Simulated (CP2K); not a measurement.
# C2H4FO (SMILES [CH2]OCF): a chain of runs, part 2 of 2

CP2K 2026.2. Earlier steps stand in the parts before.

**3. Vibrational wavenumbers at MNDOD (run 2)**

The input, molecule.xyz:

```xyz
8

C      5.703895     8.129708     5.794056
O      5.223636     6.925033     6.154134
C      6.045431     5.787417     6.247288
F      6.259685     5.313516     4.999879
H      6.736665     8.291477     5.502422
H      4.972516     8.931671     5.774578
H      5.484025     5.030449     6.865568
H      7.030006     5.997484     6.756568
```

The input, cp2k_ase.py:

```python
import numpy as np
from ase.io import read
from ase.calculators.cp2k import CP2K
from ase.vibrations import Vibrations
from ase.thermochemistry import IdealGasThermo

atoms = read("molecule.xyz")
atoms.set_cell([12.1, 13.9, 11.9])
atoms.center()
inp = """
&FORCE_EVAL
    METHOD Quickstep
    &DFT
        CHARGE 0
        MULTIPLICITY 2
        UKS T
        &QS
            METHOD MNDOD
            EPS_DEFAULT 1.0E-10
            &SE
                &COULOMB
                    CUTOFF [angstrom] 50
                    RC_RANGE [angstrom] 0
                &END COULOMB
                &EXCHANGE
                    CUTOFF [angstrom] 50
                    RC_RANGE [angstrom] 0
                &END EXCHANGE
            &END SE
        &END QS
        &POISSON
            PERIODIC NONE
            POISSON_SOLVER ANALYTIC
        &END POISSON
        &SCF
            SCF_GUESS ATOMIC
            EPS_SCF 1.0E-08
            MAX_SCF 150
            ADDED_MOS 8
            &DIAGONALIZATION
                ALGORITHM STANDARD
            &END DIAGONALIZATION
            &MIXING
                METHOD DIRECT_P_MIXING
                ALPHA 0.4
            &END MIXING
        &END SCF
        &PRINT
            &MOMENTS
                PERIODIC F
                REFERENCE COM
                MAX_MOMENT 1
            &END MOMENTS
            &MULLIKEN OFF
            &END MULLIKEN
            &HIRSHFELD OFF
            &END HIRSHFELD
        &END PRINT
    &END DFT
    &SUBSYS
    &END SUBSYS
&END FORCE_EVAL
"""
calculator = CP2K(command="cp2k.psmp -s", label="mol", inp=inp, basis_set=None, basis_set_file=None, potential_file=None, pseudo_potential=None, xc=None, cutoff=None, max_scf=None, charge=None, uks=False,
            force_eval_method=None, print_level="LOW", poisson_solver=None, stress_tensor=False)
atoms.calc = calculator
energy = atoms.get_potential_energy()
print(f"energy {energy:.6f} eV")
vib = Vibrations(atoms, delta=0.005)
vib.run()
vib.summary()
modes = vib.get_energies()[-18:]
thermo = IdealGasThermo(vib_energies=modes, potentialenergy=energy, atoms=atoms, geometry="nonlinear", symmetrynumber=1, spin=0.5, ignore_imag_modes=True)
thermo.get_gibbs_energy(temperature=298.15, pressure=101325.0)
```

Command:

```bash
$ OMP_NUM_THREADS=1 python cp2k_ase.py
```

Log:

```text
energy -1113.796757 eV
---------------------
  #    meV     cm^-1
---------------------
  0    0.8i      6.1i
  1    0.4i      3.5i
  2    0.0i      0.3i
  3    0.0       0.0
  4    0.0       0.1
  5    0.1       1.2
  6   13.1     105.6
  7   16.2     131.0
  8   49.9     402.7
  9   73.4     591.8
 10   76.8     619.6
 11  141.2    1138.7
 12  144.9    1169.0
 13  158.4    1277.3
 14  165.8    1337.6
 15  177.1    1428.6
 16  180.6    1456.6
 17  184.1    1485.1
 18  195.6    1577.5
 19  203.2    1639.1
 20  392.7    3167.4
 21  399.8    3224.3
 22  424.3    3422.3
 23  426.4    3439.1
---------------------
Zero-point energy: 1.712 eV
Enthalpy components at T = 298.15 K:
===============================
Enthalpy components at T = 298.15 K:
===============================
E_pot              -1113.797 eV
E_ZPE                  1.712 eV
Cv_trans (0->T)        0.039 eV
Cv_rot (0->T)          0.039 eV
Cv_vib (0->T)          0.057 eV
-------------------------------
U                  -1111.951 eV
===============================
(C_v -> C_p)           0.026 eV
-------------------------------
H                  -1111.925 eV
===============================

Entropy components at T = 298.15 K and P = 101325.0 Pa:
=================================================
{"":15s}{"S":13s}     {"T*S:13s}
S_trans (1 bar)    0.0016639 eV/K        0.496 eV
S_rot              0.0010351 eV/K        0.309 eV
S_elec             0.0000597 eV/K        0.018 eV
S_vib              0.0003610 eV/K        0.108 eV
S (1 bar -> P)    -0.0000011 eV/K       -0.000 eV
-------------------------------------------------
S                  0.0031185 eV/K        0.930 eV
=================================================

Free energy components at T = 298.15 K and P = 101325.0 Pa:
=======================
    H      -1111.925 eV
 -T*S         -0.930 eV
-----------------------
    G      -1112.855 eV
=======================
```

mol.out, shortened:

```text
CP2K| version string:                                       CP2K version 2026.2
[...]
 GLOBAL| Method name                                                        CP2K
[...]
 GLOBAL| Run type                                                   ENERGY_FORCE
[...]
 *** WARNING in qs_kind_types.F:2264 :: Information provided in the input ***
 *** file regarding BASIS for KIND <C> will be ignored!                   ***
 *** WARNING in qs_kind_types.F:2264 :: Information provided in the input ***
 *** file regarding BASIS for KIND <O> will be ignored!                   ***
 *** WARNING in qs_kind_types.F:2264 :: Information provided in the input ***
 *** file regarding BASIS for KIND <F> will be ignored!                   ***
 *** WARNING in qs_kind_types.F:2264 :: Information provided in the input ***
 *** file regarding BASIS for KIND <H> will be ignored!                   ***
[...]
                             - Atoms:                                          8
[...]
                             - Spherical basis functions:                     20
[...]
 Number of electrons:                                                         13
[...]
     1 P_Mix/Diag. 0.40E+00    0.0     0.43871309       -34.8536024741 -3.49E+01
[...]
  *** SCF run converged in    32 steps ***
[...]
 ENERGY| Total FORCE_EVAL ( QS ) energy [hartree]            -40.931279457177901
[...]
    25 DIIS/Diag.  0.13E-07    0.0     9.2212E-09       -40.9312744561 -1.42E-14
  *** SCF run converged in    25 steps ***
  Core-core repulsion energy [eV]:                           1689.06570115734735
  Core Hamiltonian energy [eV]:                             -1824.70241345903196
  Two-electron integral energy [eV]:                        -1956.31981732165809
  Electronic energy [eV]:                                   -2802.86232211986089
  Total energy [eV]:                                        -1113.79662096251377
  Atomic reference energy [eV]:                              1110.43888123691295
  Heat of formation [kcal/mol]:                               -77.43132368415399
[...]
 SE_DIPOLE| Moment [Debye]         -1.04378840      -0.46063575      -1.44464498
 SE_DIPOLE| Derivative [a.u.]       0.00000000       0.00000000       0.00000000
 ENERGY| Total FORCE_EVAL ( QS ) energy
```

Wall time 6.6 s (1 thread of Arm Neoverse N1, shared host); peak memory 0.14 GiB.

**4. What came out**

This closing draws on all 2 parts.

| quantity | value |
| --- | --- |
| run 1, MNDOD: total energy at the end | -40.93128 Eh |
| run 1, MNDOD: dipole moment | 1.83 D |
| run 1, MNDOD: heat of formation | -77.4 kcal/mol |
| run 2, MNDOD: lowest harmonic wavenumber | 106 cm⁻¹ |
| run 2, MNDOD: highest harmonic wavenumber | 3439 cm⁻¹ |
| run 2, MNDOD: zero-point energy | 165.2 kJ/mol |
| run 2, MNDOD: ideal-gas entropy at 298.15 K (symmetry number 1 as used) | 71.9 cal/(mol K) |

**Reading.** The optimisation (run 1, MNDOD) took 22 steps. All 18 modes (run 2, MNDOD) are real, so the shape is a minimum at this level.
